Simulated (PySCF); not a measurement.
## Static response to an electric field

3-butenoic acid, C₄H₆O₂.
Geometry (GFN2-xTB, normal-mode sample at 300 K, Å), atoms numbered from 1 in this order:
```
atom  x, y, z in Å
C1    -2.0557    0.4518    0.3819
C2    -0.8960    0.4717   -0.2815
C3     0.0101   -0.6842   -0.4326
C4     1.4596   -0.3626    0.0046
O5     1.8899   -0.4698    1.1348
O6     2.1706    0.2613   -0.9477
H7    -2.3959   -0.3281    0.9706
H8    -2.7015    1.3249    0.2824
H9    -0.7256    1.4033   -0.8810
H10    0.0085   -0.9541   -1.4590
H11   -0.4020   -1.4353    0.2083
H12    3.0240    0.4521   -0.4398
```

Level: CAM-B3LYP/def2-SVPD (PySCF), static field, nuclei fixed, core orbitals frozen in the response. The polarisability tensor in these axes (au):

```
x   71.33 -1.91 -5.00
y   -1.91 46.62 -2.79
z   -5.00 -2.79 52.51
```

Question: Give the principal values, the mean and the anisotropy Δα = √{½[(α1 − α2)² + (α2 − α3)² + (α1 − α3)²]}.

Answer: Principal values 44.97, 52.86 and 72.63 au; mean 56.82 au = 8.42 Å³ = 9.37 × 10⁻⁴⁰ C²·m²/J; Δα = 24.68 au (43 % of the mean).

Question: What is the dipole moment, and where does it point?

Answer: (-0.73, 0.18, -1.63) D, 1.79 D in size, pointing from the negative to the positive side. Measured along this direction, the outermost atoms are O5 at the negative end and H9 and H10 at the positive end.

Question: Find the Langevin capture rate constant for H3O+ (19.018 u) meeting this molecule (86.037 u), k = 2.342 × 10⁻⁹ cm³/s × √(α in Å³ / reduced mass in u).

Answer: The reduced mass is 15.58 u, so k = 1.72 × 10⁻⁹ cm³/s. The formula leaves out the permanent dipole, which adds to the capture rate.

Question: Give the principal axes and the span of the nuclei along them.

Answer: Largest value along (0.97, -0.05, -0.24), where the nuclei span 5.77 Å; middle along (0.19, -0.45, 0.87), 3.10 Å; least along (0.15, 0.89, 0.43), 2.38 Å. The response follows the extents in order.

Question: Orientational against electronic polarisability at 400 K (dilute gas, rigid molecules)?

Answer: In Gaussian units μ²/3kT = 19.43 Å³ against 8.42 Å³, a ratio of 2.31; the Debye molar polarisation (4π/3)N_A(α + μ²/3kT) is 70.3 cm³/mol, leaving out the vibrational part.

Question: Form Σ f/ω² (atomic units) for the 5 lowest TDDFT singlets, given as eV and f, and set it beside the mean polarisability, which is this sum over all singlets: 5.64, 0.0120; 7.08, 0.2006; 7.29, 0.0120; 7.56, 0.1943; 7.66, 0.0802.

Answer: They add up to 6.94 au, 12.2 % of the 56.82 au; the largest single term is 2.96 au, from the state at 7.08 eV. Terms in order: 0.28, 2.96, 0.17, 2.52, 1.01 au. Higher excitations give the rest. The strengths listed sum to 0.499.

This is a thermally displaced structure (GFN2-xTB, normal-mode sample at 300 K), isolated molecule.

Time and hardware: the TDDFT CAM-B3LYP/def2-SVPD run behind this (12 atoms in its input) took 35 s on one thread of Arm Neoverse N1, with a peak memory of 0.77 GiB. The host was shared with other jobs.
